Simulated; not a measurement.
**AlF (triplet): trial inputs and their diagnosis**

2 inputs are run for AlF (triplet) as typed; the log has to tell whether the result can be used and what must change.

The runs use an electronic-structure code, Gaussian basis; the settings change from run to run.

24 further runs of the same task are left out: 9 for a known fault of the program, 5 that didn't finish, 10 set aside as unsound or not needed.

### Step 1. The system

The geometry is a PBE0/def2-TZVPD stationary point (not a proven minimum) of the parent state, kept for this charge and spin.

2 atoms, charge 0, spin multiplicity 3.

Atoms are counted from 1 here; the program's logs count them from 0.

Bond lengths: Al1–F2 1.719 Å.

### Step 2. Input 1

in.yaml reads:

```yaml
crystal:
  periodic: [false, false, false]
  atoms:
    - {symbol: Al, position_ang: [0.000000, 0.000000, 0.000000]}
    - {symbol: F, position_ang: [0.000000, 0.000000, 1.719000]}
basis:
  gaussian: {orbitals: 6-31G}
magnetization: {spin_polarized: false, initial_magnetization: 2}
hamiltonian: {pseudopotentials: {relativity: none}}
correlation: {method: fic_mrcisd_q_relaxed, electrons: valence, active_space: {window: {electrons: 2, orbitals: 7}}}
multiplicity: 3
```

The run is started by

```
$ dft run in.yaml --threads 1 --pin off --events-out ev --progress --plain --max-ram 2393MiB
```

Log:

```text
Error: YAML parse error: error: line 11 column 1: unknown field `multiplicity`, expected one of crystal, accuracy, basis, kpoints, hamiltonian, magnetization, projection, total_charge, correlation, batch, efield, external_charges, scf, relax, neb, saddle, md, ramp, phonons, dielectric, real_time, elastic, magnetic_configurations, gw, evaluate, workflow, output, checkpoint, execution
  --> <input>:11:1
   |
 9 | hamiltonian: {pseudopotentials: {relativity: none}}
10 | correlation: {method: fic_mrcisd_q_relaxed, electrons: valence, a…
11 | multiplicity: 3
   | ^ unknown field `multiplicity`, expected one of crystal, accuracy, basis, kpoints, hamiltonian, magnetization, projection, total_charge, correlation, batch, efield, external_charges, scf, relax, neb, saddle, md, ramp, phonons, dielectric, real_time, elastic, magnetic_configurations, gw, evaluate, workflow, output, checkpoint, execution
```

It took 0.03 s on 1 thread of Arm Neoverse V2, shared host.

**Diagnosis.** The run was refused. The input holds a key that the program doesn't read here. To mend it, remove it or spell it as the reference does.

### Step 3. Input 2

in.yaml reads:

```yaml
crystal:
  periodic: [false, false, false]
  atoms:
    - {symbol: Al, position_ang: [0.000000, 0.000000, 0.000000]}
    - {symbol: F, position_ang: [0.000000, 0.000000, 1.719000]}
basis:
  gaussian: {orbitals: aug-cc-pVDZ}
correlation: {method: fic_mrcisd_q, electrons: outside_noble_gas, active_space: {window: {electrons: 4, orbitals: 4}}}
scf: {lower_state_search: off}
magnetization: {spin_polarized: true, initial_magnetization: 2}
```

Same command.

Log:

```text
Error: invalid value for `correlation.active_space`: it starts from restricted Hartree–Fock orbitals; set hamiltonian.xc: hf without magnetization.spin_polarized
```

Wall time 0.03 s (1 thread of Arm Neoverse V2, shared host).

What is wrong: The run was refused. An active space is asked on unrestricted orbitals. Cure: drop spin_polarized: true.

### Step 4. How the runs ended

```
input                         level    ended                                                     cause    time
    1  MRCISD+Q(relaxed)(2,7)/6-31G  refused  the input holds a key that the program doesn't read here  0.03 s
    2     MRCISD+Q(4,4)/aug-cc-pVDZ  refused         an active space is asked on unrestricted orbitals  0.03 s
```

2 refused.
